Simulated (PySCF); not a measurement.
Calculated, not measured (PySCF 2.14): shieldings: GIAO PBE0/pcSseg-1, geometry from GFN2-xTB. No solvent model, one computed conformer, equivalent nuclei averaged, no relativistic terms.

δ = σ(ref) − σ, references computed at the same level: TMS for ¹H, ¹³C. Acid and N–H amide carbonyl carbons lie up to 10 ppm further downfield in solution (hydrogen bonding). Shifts are as computed. Against solution values, carbons near 30 ppm lie about +3 ppm off and those near 130 ppm about +5 ppm. Of 1211 compounds with measured shifts, 218 miss one by over three times the rms of a fit or turn the order of signals round; such compounds aren't used in these exercises. OH and NH positions are gas-phase values without hydrogen bonding to other molecules.

Q: Order these molecules by the shift of their most deshielded carbon-bound hydrogen, lowest δ first.
A. C=C(C#C[SiH2]C)NC(C)=O
B. C#CC
C. C[C@H]1OC1(C#N)C#N
D. Cc1nncn1C

A: B (1.96 ppm, hydrogen on a propargylic methyl carbon), C (3.39 ppm, hydrogen on an epoxide ring carbon), A (7.15 ppm, hydrogen on a β carbon of an enol-ether or enamine type C=C), D (7.65 ppm, hydrogen on an aromatic CH between two ring heteroatoms).

Q: Order these molecules by the shift of their most deshielded carbon, lowest δ first.
A. N[Si@@H]1COC[Si@@H](O)N1
B. Cc1nncn1C
C. C=C(C#C[SiH2]C)NC(C)=O
D. C[C@H]1OC1(C#N)C#N
E. C#CC

A: A (67.1 ppm, sp3 CH2 bonded to O and Si), E (84.3 ppm, alkyne carbon), D (118.9 ppm, nitrile carbon), B (153.2 ppm, substituted aromatic carbon next to a ring nitrogen), C (169.6 ppm, amide carbonyl carbon).

Q: How many ¹³C and ¹H signals does each give (equivalence by symmetry and fast rotation, but not about amide C–N or C=N bonds)? `C[C@H]1OC1(C#N)C#N`, `N[Si@@H]1COC[Si@@H](O)N1`, `C#CC`, `Cc1nncn1C`, `C=C(C#C[SiH2]C)NC(C)=O`

A: C[C@H]1OC1(C#N)C#N: 5 C, 2 H; N[Si@@H]1COC[Si@@H](O)N1: 2 C, 9 H; C#CC: 3 C, 2 H; Cc1nncn1C: 4 C, 3 H; C=C(C#C[SiH2]C)NC(C)=O: 7 C, 6 H.

Time and hardware: 5 timed runs behind this (PBE0/pcSseg-1 NMR shielding; inputs of 7 to 21 atoms) needed 5 to 75 s of wall time each (median 16 s), on one thread of various Arm Neoverse processors (where recorded). Some hosts were shared, so the times are rough.
